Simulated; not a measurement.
# A rate constant, worked out

An elementary step of BNH$_{3}$F, singlet (BNH₃F ([NH2][BH][F]) → BNH₂ ([BH][NH]) + HF; B–F, N–H broken or loosened, F–H formed or tightened). The start structure is the reactant molecule, and the electronic barrier above it is 3.253 eV by CCSD(T) at an estimated basis limit (MP2 extrapolated from triple and quadruple zeta, plus CCSD(T) − MP2 in triple zeta). Computed with an electronic-structure code (basis: def2-TZVPP and def2-QZVPP); correlated methods freeze the cores. Extrapolation: Hartree–Fock as exp(−7.88 √X), correlation as X^−2.97. Harmonic wavenumbers at PBE0-D4/def2-TZVP, in cm⁻¹:

Start: 437, 509, 624, 880, 919, 1083, 1192, 1431, 1631, 2636, 3628, 3736.

Saddle: 547i, 430, 562, 675, 774, 871, 912, 1046, 1610, 2336, 2817, 3755.

Work out the transition-state-theory rate constant at 500 K from these numbers alone (harmonic vibrations; rotation, path degeneracy and anharmonicity left out), and the Wigner tunnelling factor. Use 1 cm⁻¹ = 1.2398 × 10⁻⁴ eV and k_B = 8.617 × 10⁻⁵ eV/K.

Zero-point energies, half the sums: start 18706/2 cm⁻¹ = 1.1596 eV; saddle, real modes only, 15788/2 cm⁻¹ = 0.9787 eV.
Barrier with zero-point energy: 3.253 + 0.9787 − 1.1596 = 3.0721 eV.
k_BT = 0.04309 eV, so the barrier is 71.30 k_BT.
Vibrational partition functions from the zero-point level, ln q = −Σ ln(1 − exp(−hν/k_BT)): start 1.040, saddle 1.055.
k = (k_BT/h) exp(ln q‡ − ln q) exp(−E0/k_BT), with log₁₀(k_BT/h in s⁻¹) = 13.02: log₁₀ k = 13.02 + (0.015 − 71.30)/2.3026 = -17.94, so k ≈ 1 × 10^(-18) s⁻¹.
Wigner factor: 1 + (hν‡/k_BT)²/24 = 1 + (1.57)²/24 = 1.10. A change of 1 kcal/mol (0.043 eV) in the barrier would change k by a factor of 2.7 at this temperature.

The T1 diagnostic stays at or below 0.016.

Labels in which every atom is bracketed show which atoms are joined, not bond orders.

For scale, one of the runs: CCSD(T)/def2-TZVPP, 135 basis functions, launched by `dft run in.yaml --threads 2 --pin off --events-out ev --progress --plain --max-ram 4352MiB`. Time: 8 s of wall clock on 2 CPU threads of an Intel Xeon Platinum 8259CL; the host was shared. Peak host memory: 0.77 GiB.
